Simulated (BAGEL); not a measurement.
# CH4BCl (SMILES CBCl): levels of theory compared

We compute a comparison of 4 runs (B3LYP/6-31G*, B3LYP/6-311+G**, PBE0/6-311+G**, RI-MP2/6-311+G**) of CH4BCl. 

Program for the calculation: BAGEL 1.2.2.

29 further runs of the same task are left out: 4 that didn't finish, 25 set aside as unsound or not needed.

## Step 1: The system as given

The species is CH4BCl (7 atoms), meant as a singlet with charge 0. As SMILES, `CBCl`. The shape is that of a PBE0-D4/def2-TZVP optimisation.

Bond lengths: C1–B2 1.548 Å, B2–Cl3 1.750 Å, C1–H4 1.090 Å, C1–H5 1.097 Å, C1–H6 1.097 Å, B2–H7 1.194 Å. Angles: C1–B2–Cl3 121.7°, C1–B2–H7 122.7°, Cl3–B2–H7 115.6°, B2–C1–H4 114.9°, B2–C1–H5 109.5°, B2–C1–H6 108.9°, H4–C1–H5 109.3°, H4–C1–H6 109.0°, H5–C1–H6 104.9°.

## Step 2: A single-point energy at B3LYP/6-31G(d) (density fitting with qzvpp-jkfit, spherical functions) (run 1)

calc.json

```json
{ "bagel": [

{
  "title": "molecule",
  "basis": "6-31gs.json",
  "df_basis": "qzvpp-jkfit",
  "angstrom": "true",
  "geometry": [
    { "atom": "C", "xyz": [   -0.618500,    0.323300,   -0.126800 ] },
    { "atom": "B", "xyz": [    0.777600,   -0.313900,    0.078200 ] },
    { "atom": "Cl", "xyz": [    0.975400,   -1.856900,    0.880400 ] },
    { "atom": "H", "xyz": [   -1.454000,   -0.274000,    0.237800 ] },
    { "atom": "H", "xyz": [   -0.767500,    0.541800,   -1.191000 ] },
    { "atom": "H", "xyz": [   -0.637600,    1.302900,    0.367500 ] },
    { "atom": "H", "xyz": [    1.785800,    0.208800,   -0.291700 ] }
  ]
},
{
  "title": "ks",
  "xc_func": "b3lyp"
},
{
  "title": "print",
  "file": "orbitals.molden",
  "orbitals": "true"
}

]}
```

The basis set 6-31G* is read from a file made from the Basis Set Exchange's data (not shown).

Run with:

```bash
BAGEL_NUM_THREADS=1 BAGEL calc.json > calc.out
```

Standard output:

```text
* using 1 threads per process

  ===============================================================
  ===============================================================

  *** Geometry ***

[... 20 lines left out ...]
    * Removing 12131 points whose weight is below 1.00e-10
[... 2 lines left out ...]
  === Nuclear Repulsion ===
    83.5866052462

       - DIIS with orbital gradients will be used.

  === KS iteration (b3lyp / 6-31gs.json) ===
      0       -472.98918401          0.11206174           0.17
      1       -362.12232989          0.31414670           0.17
      2       -433.72113387          0.08720313           0.17
[... 66 lines of this table left out ...]
     69       -525.59920147          0.00000000           0.17
    * SCF iteration converged.

    * Permanent dipole moment:
           (    0.292459,    -0.468357,     0.216492) a.u.

    * METHOD: KS                                  12.55

    * METHOD: PRINT                                0.01

  ===============================================================
```

Wall time 13 s (1 thread of Arm Neoverse V1, shared host); peak memory 0.26 GiB.

## Step 3: The energy at B3LYP/6-311+G(d,p) (density fitting with qzvpp-jkfit) (run 2)

job.json

```json
{ "bagel" : [

{
  "title" : "molecule",
  "basis" : "6-311+gss.json",
  "df_basis" : "qzvpp-jkfit",
  "angstrom" : true,
  "geometry" : [
    { "atom" : "C", "xyz" : [   -0.618500,    0.323300,   -0.126800 ] },
    { "atom" : "B", "xyz" : [    0.777600,   -0.313900,    0.078200 ] },
    { "atom" : "Cl", "xyz" : [    0.975400,   -1.856900,    0.880400 ] },
    { "atom" : "H", "xyz" : [   -1.454000,   -0.274000,    0.237800 ] },
    { "atom" : "H", "xyz" : [   -0.767500,    0.541800,   -1.191000 ] },
    { "atom" : "H", "xyz" : [   -0.637600,    1.302900,    0.367500 ] },
    { "atom" : "H", "xyz" : [    1.785800,    0.208800,   -0.291700 ] }
  ]
},
{ "title" : "ks", "xc_func" : "b3lyp" },
{ "title" : "print", "file" : "orbitals.molden", "orbitals" : true }

]}
```

The basis set 6-311+G** is read from a file made from the Basis Set Exchange's data (not shown).

Run with:

```bash
BAGEL_NUM_THREADS=1 BAGEL job.json > job.out
```

Standard output:

```text
* using 1 threads per process

  ===============================================================
  ===============================================================

  *** Geometry ***

[... 20 lines left out ...]
    * Removing 12131 points whose weight is below 1.00e-10
[... 2 lines left out ...]
  === Nuclear Repulsion ===
    83.5866052462

       - DIIS with orbital gradients will be used.

  === KS iteration (b3lyp / 6-311+gss.json) ===
      0       -447.94600342          0.18086199           0.29
      1       -303.40016128          0.24969383           0.29
      2       -401.10380164          0.15454409           0.29
[... 17 lines of this table left out ...]
     20       -525.65360718          0.00000000           0.29
    * SCF iteration converged.

    * Permanent dipole moment:
           (    0.272441,    -0.454085,     0.211814) a.u.

    * METHOD: KS                                   6.64

    * METHOD: PRINT                                0.02

  ===============================================================
```

Run time: 7.2 s. Hardware: 1 thread of Arm Neoverse V1, shared host; peak memory 0.41 GiB.

## Step 4: The energy at PBE0/6-311+G(d,p) (density fitting with qzvpp-jkfit) (run 3)

input.json

```json
{ "bagel" : [

{
  "title" : "molecule",
  "basis" : "6-311+gss.json",
  "df_basis" : "qzvpp-jkfit",
  "angstrom" : true,
  "geometry" : [
    { "atom" : "C", "xyz" : [   -0.618500,    0.323300,   -0.126800 ] },
    { "atom" : "B", "xyz" : [    0.777600,   -0.313900,    0.078200 ] },
    { "atom" : "Cl", "xyz" : [    0.975400,   -1.856900,    0.880400 ] },
    { "atom" : "H", "xyz" : [   -1.454000,   -0.274000,    0.237800 ] },
    { "atom" : "H", "xyz" : [   -0.767500,    0.541800,   -1.191000 ] },
    { "atom" : "H", "xyz" : [   -0.637600,    1.302900,    0.367500 ] },
    { "atom" : "H", "xyz" : [    1.785800,    0.208800,   -0.291700 ] }
  ]
},
{
  "title" : "ks",
  "xc_func" : "pbe0"
},
{
  "title" : "print",
  "file" : "orbitals.molden",
  "orbitals" : true
}

]}
```

The basis set 6-311+G** is read from a file made from the Basis Set Exchange's data (not shown).

Run with:

```bash
BAGEL_NUM_THREADS=1 BAGEL input.json > input.out
```

Standard output:

```text
* using 1 threads per process

  ===============================================================
  ===============================================================

  *** Geometry ***

[... 20 lines left out ...]
    * Removing 12131 points whose weight is below 1.00e-10
[... 2 lines left out ...]
  === Nuclear Repulsion ===
    83.5866052462

       - DIIS with orbital gradients will be used.

  === KS iteration (pbe0 / 6-311+gss.json) ===
      0       -447.74684018          0.18076939           0.30
      1       -304.19010237          0.24890489           0.29
      2       -401.66885758          0.15545551           0.28
[... 15 lines of this table left out ...]
     18       -525.38807848          0.00000001           0.28
    * SCF iteration converged.

    * Permanent dipole moment:
           (    0.282413,    -0.465978,     0.216951) a.u.

    * METHOD: KS                                   5.89

    * METHOD: PRINT                                0.02

  ===============================================================
```

Wall time 6.3 s (1 thread of Arm Neoverse V1, shared host); peak memory 0.41 GiB.

## Step 5: A single-point energy at RI-MP2/6-311+G(d,p) (density fitting with qzvpp-jkfit) (run 4)

job.json

```json
{ "bagel" : [

{
  "title" : "molecule",
  "basis" : "6-311+gss.json",
  "df_basis" : "qzvpp-jkfit",
  "angstrom" : "true",
  "geometry" : [
    { "atom" : "C", "xyz" : [      -0.618500,       0.323300,      -0.126800 ] },
    { "atom" : "B", "xyz" : [       0.777600,      -0.313900,       0.078200 ] },
    { "atom" : "Cl", "xyz" : [       0.975400,      -1.856900,       0.880400 ] },
    { "atom" : "H", "xyz" : [      -1.454000,      -0.274000,       0.237800 ] },
    { "atom" : "H", "xyz" : [      -0.767500,       0.541800,      -1.191000 ] },
    { "atom" : "H", "xyz" : [      -0.637600,       1.302900,       0.367500 ] },
    { "atom" : "H", "xyz" : [       1.785800,       0.208800,      -0.291700 ] }
  ]
},

{
  "title" : "hf"
},

{
  "title" : "mp2",
  "ncore" : 7
}

]}
```

The basis set 6-311+G** is read from a file made from the Basis Set Exchange's data (not shown).

Run with:

```bash
BAGEL_NUM_THREADS=1 BAGEL job.json > job.out
```

Standard output:

```text
* using 1 threads per process

  ===============================================================
  ===============================================================

  *** Geometry ***

[... 31 lines left out ...]
    * SCF iteration converged.
[... 1 line left out ...]
    * Permanent dipole moment:
[... 2 lines left out ...]
    * METHOD: HF                                   0.65

  *** RHF ***

  === Nuclear Repulsion ===
    83.5866052462

      * DIIS with orbital gradients will be used.

  === RHF iteration (6-311+gss.json) ===
      0       -524.44845058          0.00000000           0.03
    * SCF iteration converged.

    * Permanent dipole moment:
           (    0.256202,    -0.546710,     0.263946) a.u.

  === DF-MP2 calculation ===

    * freezing 7 orbitals
    * 3-index integral transformation done
    * assembly done

      MP2 correlation energy:   -0.3817133147      0.03

      MP2 total energy:       -524.8301638947

    * METHOD: MP2                                  0.12

  ===============================================================
```

It took 1.1 s on 1 thread of Arm Neoverse V1, shared host; peak memory 0.098 GiB.

## Step 6: All runs side by side

| run | level | frozen core orbitals | energy (Eh) | dipole moment (D) | HOMO energy (eV) | LUMO energy (eV) | wall time |
| --- | --- | --- | --- | --- | --- | --- | --- |
| 1 | B3LYP/6-31G* (density fitting with qzvpp-jkfit, spherical functions) | – | -525.599201 | 1.51 | -8.04 | -1.12 | 13 s |
| 2 | B3LYP/6-311+G** (density fitting with qzvpp-jkfit) | – | -525.653607 | 1.45 | -8.24 | -1.44 | 7.2 s |
| 3 | PBE0/6-311+G** (density fitting with qzvpp-jkfit) | – | -525.388078 | 1.49 | -8.47 | -1.23 | 6.3 s |
| 4 | RI-MP2/6-311+G** (density fitting with qzvpp-jkfit) | 7 | -524.830164 | – | – | – | 1.1 s |

## Step 7: Results

| quantity | value |
| --- | --- |
| run 4: total energy | -524.83016 Eh |
| run 4: correlation energy (7 core orbitals frozen) | -381.7 mEh |

What this shows: Over runs 1, 2, 3 the dipole moment (its size) runs from 1.45 D (B3LYP/6-311+G**) to 1.51 D (B3LYP/6-31G*). Over runs 1, 2, 3 the HOMO–LUMO gap runs from 6.80 eV (B3LYP/6-311+G**) to 7.24 eV (PBE0/6-311+G**). Totals of different functionals can't be ranked against each other. All runs together took 28 s, the longest 13 s.
